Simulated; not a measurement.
Rock-salt ScN was calculated with LDA (PAW).

Settings: plane-wave cutoff 520 eV, 14×14×14 k mesh, Fermi–Dirac smearing 0.01 eV, scalar-relativistic PAW data made under PBE.

Pressure at four volumes; x = ln(V/10.850 Å³). One pressure is withheld.

```tsv
V (Å³/atom)	x	P (GPa)
10.199	-0.0619	15.94
10.850	0.0000	-0.01
11.284	0.0392	-8.27
11.501	0.0583	?
```

Problem. Pass a parabola P(x) through the three rows shown, estimate the bulk modulus and its pressure derivative near zero pressure, and predict the withheld pressure.

Solution. Slopes between the rows: (-0.01 − (15.94))/(0.0000 − (-0.0619)) = -257.67 and (-8.27 − (-0.01))/(0.0392 − (0.0000)) = -210.71 GPa. Their difference over the span 0.1011 is c = 46.96/0.1011 = 464.5 GPa, so P(x) = 15.94 + (-257.67)(x − (-0.0619)) + 464.5 (x − (-0.0619))(x − (0.0000)). At the middle row B = −dP/dx = −[-257.67 + 464.5 × 0.0619] = 228.9 GPa, and B′ = dB/dP = 2c/B = 4.1. At x = 0.0583 the parabola gives -11.78 GPa; the run gives -11.80 GPa. The Birch–Murnaghan fit to the energies at all volumes has B0 = 228 GPa and B′ = 4.0.

Note: this level leaves the solid without a gap, although one is measured.
